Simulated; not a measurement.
The first iterations of a band of H + H4Si (6 atoms, charge 0, multiplicity 2).

Theory: UKS BHLYP-D4/def2-SVP.

```json
{
  "movable images": "7",
  "climbing image": "yes",
  "spring": "5.0 eV/Å²",
  "optimiser": "quadratic models (default)",
  "start path": "through a guess of the saddle point",
  "force threshold": "0.03 eV/Å",
  "iteration limit": "60",
  "end points": "relaxed"
}
```

Initial state:

```xyz
6
Properties=species:S:1:pos:R:3
Si 0.000 0.000 -0.192
H 0.000 0.000 1.289
H 1.395 0.000 -0.688
H -0.697 1.208 -0.689
H -0.697 -1.208 -0.689
H 0.000 0.000 3.890
```

Final state:

```xyz
6
Properties=species:S:1:pos:R:3
Si 0.001 0.000 -0.569
H 0.000 0.000 2.897
H 1.412 0.000 -1.020
H -0.705 1.222 -1.019
H -0.705 -1.222 -1.019
H 0.000 0.000 3.651
```

| iteration | highest image above the first end (eV) | largest band force component (eV/Å) |
| --- | --- | --- |
| 1 | 0.209 | 2.505 |
| 2 | 0.131 | 1.323 |

**Question.** Does the band converge within its limit, and where does its top end?

**Answer.** It converged. It ended after 6 iterations with the highest image 0.130 eV above the first end. A vibrational analysis at the climbing image gives one clearly imaginary mode, 1011i cm⁻¹: a first-order saddle point.

Run time: 38 s on 1 thread of Intel(R) Xeon(R) Platinum 8488C (Sapphire Rapids) (shared host), peak memory 0.13 GiB.
